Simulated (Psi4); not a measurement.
# BHLYP/def2-SVPD run of C2H2FS− (SMILES F/C=C/[S-])

What is the vertical singlet–triplet gap of C2H2FS− at BHLYP/def2-SVPD? 

The calculation is run with Psi4 1.11.

1 further run of the same task is left out (set aside as unsound or not needed).

### 1 Starting point

C2H2FS− has 6 atoms, charge -1, and is taken as a singlet. As SMILES, `F/C=C/[S-]`. The coordinates come from a GFN2-xTB relaxation.

Bond lengths: F1–C2 1.393 Å, C2–C3 1.333 Å, C3–S4 1.702 Å, C2–H5 1.077 Å, C3–H6 1.089 Å. Angles: F1–C2–C3 121.6°, C2–C3–S4 124.4°, F1–C2–H5 111.6°, C3–C2–H5 126.8°, C2–C3–H6 118.7°, S4–C3–H6 116.9°.

### 2 The energy at BHLYP/def2-SVPD

The input, c2h2fs.xyz:

```xyz
6
C2H2FS
F      1.396590     0.836690    -0.899160
C      0.575410    -0.142130    -0.344180
C     -0.537520     0.173870     0.318660
S     -1.591510    -0.961100     1.023910
H      0.960120    -1.131870    -0.523410
H     -0.803090     1.224540     0.424180
```

The input, run.py:

```python
import psi4

psi4.set_memory(1600000000)
psi4.set_num_threads(1)
psi4.set_output_file('psi4.out', False)

with open('c2h2fs.xyz') as f:
    atoms = ''.join(f.readlines()[2:])
mol = psi4.geometry('-1 1\n' + atoms + 'symmetry c1\nno_reorient\nno_com')

psi4.set_options(dict(puream=True, e_convergence=1e-09, d_convergence=1e-08, scf_type='pk', dft_radial_points=99, dft_spherical_points=590))

e, wfn = psi4.energy("bhhlyp/def2-SVPD", return_wfn=True)
psi4.oeprop(wfn, "QUADRUPOLE", "DIPOLE", "MULLIKEN_CHARGES", title="BHHLYP")
print(f'total energy {e:.8f} hartree = {e * 27.211386:.5f} eV')
```

The run is started by

```sh
python run.py
```

psi4.out, cut to the lines that bear on the results:

```text
[...]
  Running in c1 symmetry.
[...]
  Nuclear repulsion =  134.221734828224157
[...]
  Multiplicity = 1
[...]
  Nalpha       = 20
  Nbeta        = 20
[...]
    Number of basis functions: 106
[...]
   @RKS iter   1:  -574.96743821737948   -4.33434e-01   4.79820e-03 DIIS/ADIIS
[...]
   @RKS iter  12:  -575.12791363842962   -4.54747e-12   5.38864e-09 DIIS
[...]
    Orbital Energies [Eh]
    ---------------------
    Doubly Occupied:
       1A    -89.771095     2A    -25.146288     3A    -10.476263
       4A    -10.436278     5A     -8.072995     6A     -5.936667
       7A     -5.931220     8A     -5.930338     9A     -1.171501
      10A     -0.710724    11A     -0.568874    12A     -0.476812
      13A     -0.418543    14A     -0.376142    15A     -0.367967
      16A     -0.285678    17A     -0.218098    18A     -0.178153
      19A     -0.057893    20A     -0.038581
[...]
  @RKS Final Energy:  -575.12791363842962
   => Energetics <=
    Nuclear Repulsion Energy =            134.2217348282241574
    One-Electron Energy =               -1067.8667080244847511
    Two-Electron Energy =                 383.1946006201576438
    DFT Exchange-Correlation Energy =     -24.6775410623266751
    Empirical Dispersion Energy =           0.0000000000000000
    VV10 Nonlocal Energy =                  0.0000000000000000
    Total Energy =                       -575.1279136384296180
[...]
 Multipole Moments:
 ------------------------------------------------------------------------------------
     Multipole            Electronic (a.u.)      Nuclear  (a.u.)        Total (a.u.)
 ------------------------------------------------------------------------------------
 L = 1.  Multiply by 2.5417464519 to convert [e a0] to [Debye]
 Dipole X            :         25.4392050          -23.6413809            1.7978241
 Dipole Y            :         15.3771921          -14.2944175            1.0827746
 Dipole Z            :        -16.3445975           15.1891840           -1.1554135
 Magnitude           :                                                    2.3957363
 L = 2.  Multiply by 1.3450342976 to convert [e a0^2] to [Debye ang]
 Quadrupole XX       :       -262.5161990          226.2896949          -36.2265041
 Quadrupole XY       :       -119.9693930          113.8049207           -6.1644722
[...]
  Mulliken Charges: (a.u.)
   Center  Symbol    Alpha    Beta     Spin     Total
       1     F     4.79983  4.79983  0.00000 -0.59967
       2     C     2.61456  2.61456  0.00000  0.77087
       3     C     3.02150  3.02150  0.00000 -0.04300
       4     S     8.44542  8.44542  0.00000 -0.89083
       5     H     0.61478  0.61478  0.00000 -0.22956
       6     H     0.50390  0.50390  0.00000 -0.00780
   Total alpha = 20.00000, Total beta = 20.00000, Total charge = -1.00000
```

On the terminal:

```text
total energy -575.12791364 hartree = -15650.02766 eV
```

Wall time 28 s (1 thread of Intel Xeon Platinum 8259CL at 2.50GHz (Skylake/Cascade Lake), shared host); peak memory 0.61 GiB.

### 3 The triplet: energy and gradient at UBHLYP/def2-SVPD

The input, calc.inp:

```
memory 1600 MB

molecule {
  -1 3
  F      1.396590     0.836690    -0.899160
  C      0.575410    -0.142130    -0.344180
  C     -0.537520     0.173870     0.318660
  S     -1.591510    -0.961100     1.023910
  H      0.960120    -1.131870    -0.523410
  H     -0.803090     1.224540     0.424180
  symmetry c1
}

set reference uks
set puream true
set e_convergence 1e-09
set d_convergence 1e-08
set scf_type pk
set dft_radial_points 99
set dft_spherical_points 590
set maxiter 200

e, wfn = gradient("bhhlyp/def2-SVPD", return_wfn=True)
oeprop(wfn, "LOWDIN_CHARGES", "WIBERG_LOWDIN_INDICES", "MULLIKEN_CHARGES")
```

The run is started by

```sh
psi4 calc.inp calc.out -n 1
```

calc.out, cut to the lines that bear on the results:

```text
[...]
  Running in c1 symmetry.
[...]
  Nuclear repulsion =  134.221734828224157
[...]
  Multiplicity = 3
[...]
  Nalpha       = 21
  Nbeta        = 19
[...]
    Number of basis functions: 106
[...]
   @UKS iter   1:  -574.81107204057446   -2.77068e-01   5.48539e-03 ADIIS/DIIS
[...]
   @UKS iter  15:  -575.01241974670518   -1.25056e-11   7.82993e-09 DIIS
[...]
   @S^2 Observed:                2.016021375E+00
[...]
  @UKS Final Energy:  -575.01241974670518
   => Energetics <=
    Nuclear Repulsion Energy =            134.2217348282241574
    One-Electron Energy =               -1067.4892395494889570
    Two-Electron Energy =                 382.9379692572842373
    DFT Exchange-Correlation Energy =     -24.6828842827247001
    Empirical Dispersion Energy =           0.0000000000000000
    VV10 Nonlocal Energy =                  0.0000000000000000
    Total Energy =                       -575.0124197467052909
[...]
 Multipole Moments:
 ------------------------------------------------------------------------------------
     Multipole            Electronic (a.u.)      Nuclear  (a.u.)        Total (a.u.)
 ------------------------------------------------------------------------------------
 L = 1.  Multiply by 2.5417464519 to convert [e a0] to [Debye]
 Dipole X            :          1.6934582           -0.9168843            0.7765739
 Dipole Y            :          0.9535838           -0.5491152            0.4044686
 Dipole Z            :         -1.0879301            0.5924874           -0.4954427
 Magnitude           :                                                    1.0060444
[...]
  -Total Gradient:
     Atom            X                  Y                   Z
    ------   -----------------  -----------------  -----------------
       1        0.014126773948     0.005411308976    -0.008939902168
       2       -0.122445379946     0.046994019661     0.072390192043
       3        0.119100312412    -0.060137370559    -0.069545551153
       4       -0.006106296780     0.006461962077     0.003398767700
       5       -0.002518640973     0.000216526615     0.001457052092
       6       -0.002153698792     0.001049243044     0.001237795131
[...]
```

It took 59 s on 1 thread of Intel Xeon Platinum 8259CL at 2.50GHz (Skylake/Cascade Lake), shared host; peak memory 0.62 GiB.

### 4 What came out

Level: BHLYP/def2-SVPD.

```
                                                      quantity          value
                                         singlet: total energy  -575.12791 Eh
                                          singlet: HOMO energy       -1.05 eV
                                          singlet: LUMO energy        5.33 eV
singlet: HOMO–LUMO gap (to an unbound level, set by the basis)        6.38 eV
                                         triplet: total energy  -575.01242 Eh
                   triplet: HOMO energy (highest over α and β)        1.87 eV
                    triplet: LUMO energy (lowest over α and β)        3.15 eV
                                                 triplet: ⟨S²⟩          2.016
                             triplet: largest force on an atom     7.737 eV/Å
              vertical energy of the triplet above the singlet       3.143 eV
```

At this shape the triplet lies 3.14 eV (303 kJ/mol) above the singlet. Mulliken charges (singlet) run from -0.89 on S4 to +0.77 on C2; in a basis this large or diffuse they mean little. The HOMO (triplet) lies at positive energy, 1.87 eV; only total energies tell whether the electron is bound.
